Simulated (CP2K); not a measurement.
# PM3 run of HNO3 (nitric acid)

Aim: the vertical ionisation energy of HNO3 (nitric acid) at PM3, from 2 runs. 

The calculation is run with CP2K 2026.2.

5 further runs of the same task are left out: 4 that didn't finish, 1 set aside as unsound or not needed.

## Step 1: Starting point

HNO3 has 5 atoms, charge 0, and is taken as a singlet. As SMILES, `O=[N+]([O-])O`. Geometry: relaxed at PBE0-D4/def2-TZVP. This is one conformer, not always the lowest.

Bond lengths: O1–N2 1.186 Å, N2–O3 1.201 Å, N2–O4 1.385 Å, O4–H5 0.970 Å. Angles: O1–N2–O3 130.2°, O1–N2–O4 114.2°, O3–N2–O4 115.7°, N2–O4–H5 103.1°.

## Step 2: The energy at PM3

molecule.xyz

```xyz
5

O      1.317870    -0.315800     0.746500
N      0.253090    -0.279730     0.226190
O     -0.596440    -1.123960     0.141450
O     -0.044080     0.932950    -0.373960
H     -0.930440     0.786540    -0.740170
```

job.inp

```
&GLOBAL
   PROJECT_NAME job
   RUN_TYPE ENERGY
   PRINT_LEVEL MEDIUM
&END GLOBAL
&FORCE_EVAL
   METHOD QS
   &DFT
      # Quickstep
      &QS
         METHOD PM3
         EPS_DEFAULT 1.0E-10
         &SE
            &COULOMB
               CUTOFF [angstrom] 50
               RC_RANGE [angstrom] 0
            &END COULOMB
            &EXCHANGE
               CUTOFF [angstrom] 50
               RC_RANGE [angstrom] 0
            &END EXCHANGE
         &END SE
      &END QS
      &POISSON
         PERIODIC NONE
         POISSON_SOLVER ANALYTIC
      &END POISSON
      &SCF
         SCF_GUESS ATOMIC
         EPS_SCF 1.0E-06
         MAX_SCF 50
         &OT
            MINIMIZER DIIS
            PRECONDITIONER FULL_ALL
         &END OT
         &OUTER_SCF
            EPS_SCF 1.0E-06
            MAX_SCF 5
         &END OUTER_SCF
      &END SCF
      &PRINT
         &MOMENTS
            PERIODIC F
            REFERENCE COM
            MAX_MOMENT 1
         &END MOMENTS
         &MO_CUBES
            NLUMO 5
            NHOMO -1
            WRITE_CUBE F
         &END MO_CUBES
         &HIRSHFELD OFF
         &END HIRSHFELD
      &END PRINT
   &END DFT
   # atoms, cell and kinds
   &SUBSYS
      # vacuum box
      &CELL
         ABC 14.2 14.1 13.5
         PERIODIC NONE
      &END CELL
      &TOPOLOGY
         COORD_FILE_NAME molecule.xyz
         COORD_FILE_FORMAT XYZ
         &CENTER_COORDINATES
         &END CENTER_COORDINATES
      &END TOPOLOGY
   &END SUBSYS
&END FORCE_EVAL
```

Started as:

```console
$ OMP_NUM_THREADS=1 cp2k.psmp -i job.inp > job.out 2>&1
```

What it wrote:

```text
CP2K| version string:                                       CP2K version 2026.2
[...]
 GLOBAL| Method name                                                        CP2K
[...]
 GLOBAL| Run type                                                         ENERGY
[...]
                             - Atoms:                                          5
[...]
                             - Spherical basis functions:                     17
[...]
 Number of electrons:                                                         24
[...]
     1 OT DIIS     0.15E+00    0.0     0.41333617       -34.8140367997 -3.48E+01
[...]
    43 OT DIIS     0.15E+00    0.0     0.00000078       -38.7785996378 -3.28E-11
  *** SCF run converged in    43 steps ***
  Core-core repulsion energy [eV]:                           1659.01444488250831
  Core Hamiltonian energy [eV]:                             -1763.61042527974587
  Two-electron integral energy [eV]:                        -1901.24675953561496
  Electronic energy [eV]:                                   -2714.23380504755323
  Total energy [eV]:                                        -1055.21936016504515
  Atomic reference energy [eV]:                              1053.62138321018278
  Heat of formation [kcal/mol]:                               -36.85022692151314
[...]
 SE_DIPOLE| Moment [Debye]          1.61539523      -1.36764109       1.28618281
 SE_DIPOLE| Derivative [a.u.]       0.00000000       0.00000000       0.00000000
 *** WARNING in qs_scf_post_se.F:140 :: Printing of MO cube files not ***
 *** implemented for Semi-Empirical method.                           ***
 ENERGY| Total FORCE_EVAL ( QS ) energy [hartree]            -38.778599637842426
[...]
```

Wall time 0.44 s (1 thread of Arm Neoverse V2, shared host).

## Step 3: The doublet cation

molecule.xyz is that of step 2.

qs.inp

```
&GLOBAL
   PROJECT_NAME qs
   RUN_TYPE ENERGY
   PRINT_LEVEL MEDIUM
&END GLOBAL

&FORCE_EVAL
   METHOD Quickstep
   &DFT
      CHARGE 1
      MULTIPLICITY 2
      UKS T
      &QS
         METHOD PM3
         EPS_DEFAULT 1.0E-10
         &SE
            &COULOMB
               CUTOFF [angstrom] 50
               RC_RANGE [angstrom] 0
            &END COULOMB
            &EXCHANGE
               CUTOFF [angstrom] 50
               RC_RANGE [angstrom] 0
            &END EXCHANGE
         &END SE
      &END QS
      &POISSON
         PERIODIC NONE
         POISSON_SOLVER ANALYTIC
      &END POISSON
      &SCF
         SCF_GUESS ATOMIC
         EPS_SCF 1.0E-06
         MAX_SCF 50
         &OT
            MINIMIZER DIIS
            PRECONDITIONER FULL_ALL
         &END OT
         &OUTER_SCF
            EPS_SCF 1.0E-06
            MAX_SCF 5
         &END OUTER_SCF
      &END SCF
      &PRINT
         &MOMENTS
            PERIODIC F
            REFERENCE COM
            MAX_MOMENT 1
         &END MOMENTS
         &MO_CUBES
            NLUMO 5
            NHOMO -1
            WRITE_CUBE F
         &END MO_CUBES
         &HIRSHFELD OFF
         &END HIRSHFELD
      &END PRINT
   &END DFT
   &SUBSYS
      &CELL
         ABC 14.2 14.1 13.5
         PERIODIC NONE
      &END CELL
      &TOPOLOGY
         COORD_FILE_NAME molecule.xyz
         COORD_FILE_FORMAT XYZ
         &CENTER_COORDINATES
         &END CENTER_COORDINATES
      &END TOPOLOGY
   &END SUBSYS
&END FORCE_EVAL
```

Started as:

```console
$ OMP_NUM_THREADS=1 cp2k.psmp -i qs.inp -o qs.out
```

What it wrote:

```text
CP2K| version string:                                       CP2K version 2026.2
[...]
 GLOBAL| Method name                                                        CP2K
[...]
 GLOBAL| Run type                                                         ENERGY
[...]
                             - Atoms:                                          5
[...]
                             - Spherical basis functions:                     17
[...]
 Number of electrons:                                                         12
[...]
     1 OT DIIS     0.15E+00    0.0     0.22633649       -34.1913529864 -3.42E+01
[...]
    21 OT DIIS     0.15E+00    0.0     0.00000092       -38.3228694574 -1.07E-08
  *** SCF run converged in    21 steps ***
  Core-core repulsion energy [eV]:                           1659.01444488250831
  Core Hamiltonian energy [eV]:                             -1689.33236622998606
  Two-electron integral energy [eV]:                        -2025.00077988393900
  Electronic energy [eV]:                                   -2701.83275617195522
  Total energy [eV]:                                        -1042.81831128944737
  Atomic reference energy [eV]:                              1053.62138321018278
  Heat of formation [kcal/mol]:                               249.12477649767609
[...]
 SE_DIPOLE| Moment [Debye]          1.39630825       0.35643528       0.52955540
 SE_DIPOLE| Derivative [a.u.]       0.00000000       0.00000000       0.00000000
 *** WARNING in qs_scf_post_se.F:140 :: Printing of MO cube files not ***
 *** implemented for Semi-Empirical method.                           ***
 ENERGY| Total FORCE_EVAL ( QS ) energy [hartree]            -38.322869457379369
[...]
```

Wall time 0.96 s (1 thread of Arm Neoverse V2, shared host).

## Step 4: Summary of results

At PM3:

```
                                          quantity           value
                        singlet HNO3: total energy    -38.77860 Eh
                       singlet HNO3: dipole moment          2.48 D
                   singlet HNO3: heat of formation  -36.9 kcal/mol
                      doublet cation: total energy    -38.32287 Eh
                 doublet cation: heat of formation  249.1 kcal/mol
vertical ionisation energy (to the doublet cation)       12.401 eV
```

**Reading.** Removing an electron at fixed nuclei costs 12.40 eV (1197 kJ/mol).
